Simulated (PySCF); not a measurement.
Geometries of 4 isomers of C3H3NO, from PySCF 2.14.0, PBE0-D3(BJ)/def2-SVP geometry optimisation, gas phase. One conformer each, no zero-point energy, no frequencies.

Question: Which isomer lies lowest at this level?
A.
```xyz
8
angstrom
C      2.053    0.439    0.017
C      0.930    0.015    0.175
C     -0.412   -0.531    0.401
N     -1.375    0.063   -0.350
O     -0.622   -1.429    1.187
H      3.055    0.807   -0.115
H     -1.162    0.809   -0.996
H     -2.328   -0.260   -0.247
```
B.
```xyz
8
angstrom
C     -0.946    0.071    0.141
C      0.479    0.486   -0.047
O      0.883    1.617   -0.029
C      1.432   -0.628   -0.270
N      2.180   -1.494   -0.444
H     -1.030   -0.583    1.024
H     -1.286   -0.518   -0.726
H     -1.573    0.962    0.268
```
C.
```xyz
8
angstrom
C     -0.862   -0.538    0.246
C     -0.701    0.737   -0.196
O      0.626    0.941   -0.378
C      1.203   -0.222   -0.036
N      0.376   -1.137    0.342
H     -1.782   -1.062    0.501
H     -1.367    1.566   -0.418
H      2.288   -0.277   -0.111
```
D.
```xyz
8
angstrom
O      2.233    1.256   -0.418
C      1.691    0.277    0.015
C      0.226    0.081   -0.014
N     -0.592   -0.806    0.335
C     -1.139    0.457   -0.304
H      2.245   -0.577    0.476
H     -1.545    0.358   -1.317
H     -1.680    1.145    0.357
```

Answer: C. That is `c1cocn1`, 11.4 kcal/mol below the next.

```json
{"SMILES": "c1cocn1", "atoms numbered as above": "[cH:1]1[cH:2][o:3][cH:4][n:5]1", "E (Eh)": "-245.61994", "relative (kcal/mol)": "0.0", "relative (kJ/mol)": "0.0", "dipole (D)": "1.56"}
{"SMILES": "CC(=O)C#N", "atoms numbered as above": "[CH3:1][C:2](=[O:3])[C:4]#[N:5]", "E (Eh)": "-245.60170", "relative (kcal/mol)": "11.4", "relative (kJ/mol)": "47.9", "dipole (D)": "3.38"}
{"SMILES": "C#CC(N)=O", "atoms numbered as above": "[CH:1]#[C:2][C:3]([NH2:4])=[O:5]", "E (Eh)": "-245.57693", "relative (kcal/mol)": "27.0", "relative (kJ/mol)": "112.9", "dipole (D)": "3.89"}
{"SMILES": "O=CC1=NC1", "atoms numbered as above": "[O:1]=[CH:2][C:3]1=[N:4][CH2:5]1", "E (Eh)": "-245.53983", "relative (kcal/mol)": "50.3", "relative (kJ/mol)": "210.3", "dipole (D)": "0.53"}
```

As drawn, the lowest has an aromatic ring, which the highest lacks; the highest has a three-membered ring, a C=O bond and a C=N bond, which the lowest lacks.

Cost: 4 timed runs behind this (PBE0-D3(BJ)/def2-SVP geometry optimisation; inputs of 8 atoms) took 11 to 29 s of wall time each, on one thread of various Arm Neoverse processors. The hosts were shared, so the times are rough.
